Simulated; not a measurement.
## Scan of [NH$_{2}$···H···F], doublet

Starting geometry:

```xyz
5

N    -1.3226   -0.0158   -0.0246
H    -1.6199    0.9520   -0.0246
H    -1.6199   -0.4181    0.8556
H    -0.3101   -0.0158   -0.0246
F     1.1634   -0.0158   -0.0246
```

From there H4 is moved from one fragment to the other while all else, the fragments' distance too, stays fixed; atoms are numbered as listed. Energies are in kcal/mol, counted from the starting geometry at the same level.

Basis cc-pVDZ. Correlated methods freeze the noble-gas cores. R marks a restricted (for open shells ROHF) determinant, U an unrestricted one. Active spaces: valence = (15e, 11o) chosen from the atoms' valence shells.

Runs in a small pair space aren't shown, since their orbitals change along the scan. A value is left out where its run failed or describes another state than the reference as far as symmetry and spin tell, or, spin-broken singlets apart, can't be checked.

Full CI isn't at hand for all of this; UCCSDT(Q) serves as the reference, and is uncertain by about the last step of the cluster series. The frozen core follows each run's orbitals, which can shift R against U totals by a few meV.

```
distance N1-H4 (Å)  UCCSDT(Q)  error UHF  error UMP2  error RCCSD  error UCCSD(T)  error RCCSDT(Q)  error NEVPT2 (valence space)
             0.942        4.3       -3.8        -1.3         -0.5            -0.2              0.0                          -0.1
             1.012        0.0        0.0         0.0          0.0             0.0              0.0                           0.0
             1.094       -0.9        6.6         2.7          1.0             0.3              0.0                          -0.5
             1.176          –          –           –            –               –                –                             –
             1.258       -7.0       13.1        -2.4          1.0             0.3              0.0                          -8.0
             1.340      -13.8       10.4        -3.8          0.4             0.1              0.0                          -8.3
             1.422      -21.1        8.2        -4.4         -0.1             0.0              0.0                          -8.2
             1.504      -26.7        5.9        -4.6         -0.4            -0.1              0.0                          -7.9
             1.586      -27.3        3.5        -4.6         -0.7            -0.1              0.0                          -7.6
```

Errors are those of relative energies. In total energy the starting point itself misses UCCSDT(Q) by: UHF 233.5, UMP2 23.1, RCCSD 4.6, UCCSD(T) 0.8, RCCSDT(Q) 0.0, NEVPT2 (valence space) 35.7 kcal/mol.

Spread of the error over the points with a reference, to 1.586 Å (largest less smallest): RCCSDT(Q) 0.1, UCCSD(T) 0.5, RCCSD 1.8, UMP2 7.2, NEVPT2 (valence space) 8.3, UHF 16.9 kcal/mol.

Timing: 169 of the runs behind this (inputs of 5 atoms) took 0.24 s to 1.7 min of wall time each (median 3.5 s), on one thread of Arm Neoverse V1. For example: CCSD(T)/cc-pVDZ (18 runs), 2.4 to 18 s each; CCSDT(Q)/cc-pVDZ (17 runs), 61 s to 1.7 min each. Launch command: `dft run in.yaml --threads 1 --pin off --events-out ev --progress --plain --max-ram 2393MiB`. The times give a sense of scale, and aren't a controlled comparison. The hosts were shared, and the program was a development build.
